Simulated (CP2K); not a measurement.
# C2H4OS (thioacetic acid): HF/3-21G

Aim: the vertical ionisation energy of C2H4OS (thioacetic acid) at HF/3-21G, from 2 runs. 

The results are computed with CP2K 2026.2.

3 further runs of the same task are left out: 1 that didn't finish, 2 set aside as unsound or not needed.

### Step 1. The system as given

C2H4OS has 8 atoms, charge 0, and is taken as a singlet. SMILES: `CC(=O)S`. The coordinates come from a PBE0-D4/def2-TZVP relaxation. This is one conformer, not always the lowest.

Bond lengths: C1–C2 1.502 Å, C2–O3 1.197 Å, C2–S4 1.790 Å, C1–H5 1.089 Å, C1–H6 1.091 Å, C1–H7 1.093 Å, S4–H8 1.343 Å. Angles: C1–C2–O3 124.3°, C1–C2–S4 112.8°, O3–C2–S4 122.9°, C2–C1–H5 109.1°, C2–C1–H6 111.9°, C2–C1–H7 108.4°, C2–S4–H8 94.2°, H5–C1–H6 110.6°, H5–C1–H7 108.7°, H6–C1–H7 108.0°.

### Step 2. The energy at HF/3-21G

molecule.xyz

```xyz
8

C      0.009370     1.055190    -0.001860
C      0.278630    -0.411990    -0.177640
O      1.155120    -0.860900    -0.857880
S     -0.880520    -1.440710     0.717560
H      0.927940     1.610960    -0.185020
H     -0.384160     1.280630     0.989940
H     -0.737970     1.359090    -0.739990
H     -0.368420    -2.592290     0.254890
```

run.inp

```
&GLOBAL
 PROJECT run
 RUN_TYPE ENERGY
 PRINT_LEVEL MEDIUM
&END
&FORCE_EVAL
 METHOD QUICKSTEP
 &DFT
  BASIS_SET_FILE_NAME ./3_21g.basis
  POTENTIAL_FILE_NAME POTENTIAL
  CHARGE 0
  MULTIPLICITY 1
  &QS
   METHOD GAPW
   EPS_DEFAULT 1.0E-10
  &END
  &MGRID
   CUTOFF 280
   REL_CUTOFF 50
   NGRIDS 4
  &END
  &POISSON
   PERIODIC NONE
   POISSON_SOLVER MULTIPOLE
  &END
  &SCF
   SCF_GUESS ATOMIC
   EPS_SCF 1.0E-07
   MAX_SCF 80
   ADDED_MOS 3
   &DIAGONALIZATION
    ALGORITHM STANDARD
   &END
   &MIXING
    METHOD DIRECT_P_MIXING
    ALPHA 0.4
   &END
  &END
  &XC
   &XC_FUNCTIONAL NONE
   &END
   &HF
    FRACTION 1
    &SCREENING
     EPS_SCHWARZ 1.0E-10
     SCREEN_ON_INITIAL_P F
    &END
    &INTERACTION_POTENTIAL
     POTENTIAL_TYPE COULOMB
    &END
    &MEMORY
     MAX_MEMORY 1050
    &END
   &END
  &END
  &PRINT
   &MOMENTS
    PERIODIC F
    REFERENCE COM
    MAX_MOMENT 1
   &END
   &MO ON
    ENERGIES T
    OCCUPATION_NUMBERS T
    NDIGITS 6
    &EACH
     QS_SCF 0
    &END
    ADD_LAST NUMERIC
   &END
   &LOWDIN ON
   &END
   &HIRSHFELD OFF
   &END
  &END
 &END
 &SUBSYS
  &CELL
   ABC [angstrom] 9 11.2 8.8
   PERIODIC NONE
  &END
  &TOPOLOGY
   COORD_FILE_NAME molecule.xyz
   COORD_FILE_FORMAT XYZ
   &CENTER_COORDINATES
   &END
  &END
  &KIND C
   BASIS_SET 3-21G
   POTENTIAL ALL
   LEBEDEV_GRID 194
   RADIAL_GRID 100
  &END
  &KIND O
   BASIS_SET 3-21G
   POTENTIAL ALL
   LEBEDEV_GRID 194
   RADIAL_GRID 100
  &END
  &KIND S
   BASIS_SET 3-21G
   POTENTIAL ALL
   LEBEDEV_GRID 194
   RADIAL_GRID 100
  &END
  &KIND H
   BASIS_SET 3-21G
   POTENTIAL ALL
   LEBEDEV_GRID 194
   RADIAL_GRID 100
  &END
 &END
&END
```

Started as:

```console
OMP_NUM_THREADS=1 cp2k.psmp run.inp > run.out
```

Log:

```text
CP2K| version string:                                       CP2K version 2026.2
[...]
 GLOBAL| Method name                                                        CP2K
[...]
 GLOBAL| Run type                                                         ENERGY
[...]
 DFT| Spin restricted Kohn-Sham (RKS) calculation                            RKS
 DFT| Multiplicity                                                             1
[...]
 DFT| Charge                                                                   0
[...]
 QS| Method:                                                                GAPW
[...]
 QS| Density cutoff [a.u.]:                                                140.0
[...]
 QS| Relative density cutoff [a.u.]:                                        25.0
[...]
                             - Atoms:                                          8
[...]
                             - Spherical basis functions:                     48
[...]
 Number of electrons:                                                         40
[...]
     1 P_Mix/Diag. 0.40E+00    0.8     0.64756840      -548.7340251377 -5.49E+02
[...]
    20 DIIS/Diag.  0.66E-07    0.2     0.00000004      -547.6185484377  3.41E-13
  *** SCF run converged in    20 steps ***
[...]
  Overlap energy of the core charge distribution:               0.00000563952714
  Self energy of the core charge distribution:               -308.72100143028860
  Core Hamiltonian energy:                                   -244.92643589570483
  Hartree energy:                                              93.46544603236708
  Exchange-correlation energy:                                  0.00000000000000
  Hartree-Fock Exchange energy:                               -44.92997271623688
[...]
                     Mulliken Population Analysis
 #  Atom  Element  Kind  Atomic population                           Net charge
       1     C        1          6.688465                             -0.688465
       2     C        1          5.792167                              0.207833
       3     O        2          8.524363                             -0.524363
       4     S        3         15.870307                              0.129693
       5     H        4          0.735061                              0.264939
       6     H        4          0.759869                              0.240131
       7     H        4          0.739225                              0.260775
       8     H        4          0.890543                              0.109457
 # Total charge                             40.000000                  0.000000
[...]
  Dipole moment [Debye]
    X= -0.8449799E+00 Y=  0.1264626E+01 Z=  0.4657751E+00  Total=      1.5906657
 ENERGY| Total FORCE_EVAL ( QS ) energy [hartree]           -547.618548437731988
[...]
```

Run time: 5.4 s. Hardware: 1 thread of Arm Neoverse V2, shared host; peak memory 0.49 GiB.

### Step 3. The doublet cation, same level

run.inp

```
&FORCE_EVAL
   METHOD QUICKSTEP
   &DFT
      BASIS_SET_FILE_NAME ./3_21g.basis
      POTENTIAL_FILE_NAME POTENTIAL
      CHARGE 1
      MULTIPLICITY 2
      UKS T
      &QS
         METHOD GAPW
         EPS_DEFAULT 1.0E-10
      &END QS
      &MGRID
         CUTOFF 280
         REL_CUTOFF 50
         NGRIDS 4
      &END MGRID
      &POISSON
         PERIODIC NONE
         POISSON_SOLVER MULTIPOLE
      &END POISSON
      &SCF
         SCF_GUESS ATOMIC
         EPS_SCF 1.0E-06
         MAX_SCF 30
         &OT ON
            MINIMIZER DIIS
            PRECONDITIONER FULL_ALL
         &END OT
         &OUTER_SCF
            EPS_SCF 1.0E-06
            MAX_SCF 10
         &END OUTER_SCF
      &END SCF
      &XC
         &XC_FUNCTIONAL NONE
         &END XC_FUNCTIONAL
         &HF
            FRACTION 1
            &SCREENING
               EPS_SCHWARZ 1.0E-10
               SCREEN_ON_INITIAL_P F
            &END SCREENING
            &INTERACTION_POTENTIAL
               POTENTIAL_TYPE COULOMB
            &END INTERACTION_POTENTIAL
            &MEMORY
               MAX_MEMORY 1050
            &END MEMORY
         &END HF
      &END XC
      &PRINT
         &MOMENTS
            PERIODIC F
            REFERENCE COM
            MAX_MOMENT 1
         &END MOMENTS
         &MO_CUBES
            NLUMO 3
            NHOMO -1
            WRITE_CUBE F
         &END MO_CUBES
         &LOWDIN ON
         &END LOWDIN
         &HIRSHFELD OFF
         &END HIRSHFELD
         &MO_MOLDEN ON
            NDIGITS 8
            NLUMO 3
         &END MO_MOLDEN
      &END PRINT
   &END DFT
   &SUBSYS
      &CELL
         ABC [angstrom] 9 11.2 8.8
         PERIODIC NONE
      &END CELL
      &COORD
         C      0.009370     1.055190    -0.001860
         C      0.278630    -0.411990    -0.177640
         O      1.155120    -0.860900    -0.857880
         S     -0.880520    -1.440710     0.717560
         H      0.927940     1.610960    -0.185020
         H     -0.384160     1.280630     0.989940
         H     -0.737970     1.359090    -0.739990
         H     -0.368420    -2.592290     0.254890
      &END COORD
      &TOPOLOGY
         &CENTER_COORDINATES
         &END CENTER_COORDINATES
      &END TOPOLOGY
      &KIND C
         BASIS_SET 3-21G
         POTENTIAL ALL
         LEBEDEV_GRID 194
         RADIAL_GRID 100
      &END KIND
      &KIND O
         BASIS_SET 3-21G
         POTENTIAL ALL
         LEBEDEV_GRID 194
         RADIAL_GRID 100
      &END KIND
      &KIND S
         BASIS_SET 3-21G
         POTENTIAL ALL
         LEBEDEV_GRID 194
         RADIAL_GRID 100
      &END KIND
      &KIND H
         BASIS_SET 3-21G
         POTENTIAL ALL
         LEBEDEV_GRID 194
         RADIAL_GRID 100
      &END KIND
   &END SUBSYS
&END FORCE_EVAL

&GLOBAL
   PROJECT_NAME run
   RUN_TYPE ENERGY
   PRINT_LEVEL MEDIUM
&END GLOBAL
```

Started as:

```console
OMP_NUM_THREADS=1 cp2k.psmp -i run.inp -o run.out
```

Log, shortened:

```text
CP2K| version string:                                       CP2K version 2026.2
[...]
 GLOBAL| Method name                                                        CP2K
[...]
 GLOBAL| Run type                                                         ENERGY
[...]
 DFT| Spin unrestricted (spin-polarized) Kohn-Sham calculation               UKS
 DFT| Multiplicity                                                             2
[...]
 DFT| Charge                                                                   1
[...]
 QS| Method:                                                                GAPW
[...]
 QS| Density cutoff [a.u.]:                                                140.0
[...]
 QS| Relative density cutoff [a.u.]:                                        25.0
[...]
                             - Atoms:                                          8
[...]
                             - Spherical basis functions:                     48
[...]
 Number of electrons:                                                         20
[...]
     1 OT DIIS     0.15E+00    0.8     0.17975614      -533.1935476630 -5.33E+02
[...]
    12 OT DIIS     0.15E+00    0.3     0.00000061      -547.2954063990 -3.66E-06
  *** SCF run converged in    12 steps ***
[...]
  Overlap energy of the core charge distribution:               0.00000563952714
  Self energy of the core charge distribution:               -308.72100143028860
  Core Hamiltonian energy:                                   -245.37221386471350
  Hartree energy:                                              93.96132435537120
  Exchange-correlation energy:                                  0.00000000000000
  Hartree-Fock Exchange energy:                               -44.60026567082672
[...]
                     Mulliken Population Analysis
 #  Atom  Element  Kind  Atomic population (alpha,beta) Net charge  Spin moment
       1     C        1         3.416520     3.272022    -0.688542     0.144499
       2     C        1         2.764419     3.088416     0.147165    -0.323997
       3     O        2         4.587109     3.561608    -0.148717     1.025501
       4     S        3         7.848515     7.663954     0.487531     0.184561
[...]
  Dipole moment [Debye]
    X=  0.1960253E+00 Y=  0.1162594E+01 Z= -0.4022589E+00  Total=      1.2457376
[...]
 HOMO - LUMO gap [eV] :   11.042936
 ENERGY| Total FORCE_EVAL ( QS ) energy [hartree]           -547.295406398992554
[...]
```

Wall time 26 s (1 thread of Arm Neoverse V2, shared host); peak memory 0.51 GiB.

### Step 4. What came out

Level: HF/3-21G.

| quantity | value |
| --- | --- |
| singlet C2H4OS: total energy | -547.61855 Eh |
| singlet C2H4OS: dipole moment | 1.59 D |
| singlet C2H4OS: HOMO energy | -10.71 eV |
| singlet C2H4OS: LUMO energy | 4.08 eV |
| singlet C2H4OS: HOMO–LUMO gap | 14.79 eV |
| doublet cation: total energy | -547.29541 Eh |
| doublet cation: HOMO energy (highest over α and β) | -17.47 eV |
| doublet cation: LUMO energy (lowest over α and β) | -6.42 eV |
| doublet cation: ⟨S²⟩ | 0.785 |
| vertical ionisation energy (to the doublet cation) | 8.793 eV |

**Reading.** The vertical ionisation energy comes to 8.79 eV (848 kJ/mol). −ε(HOMO) before ionisation, 10.71 eV, is 1.92 eV above this ionisation energy.
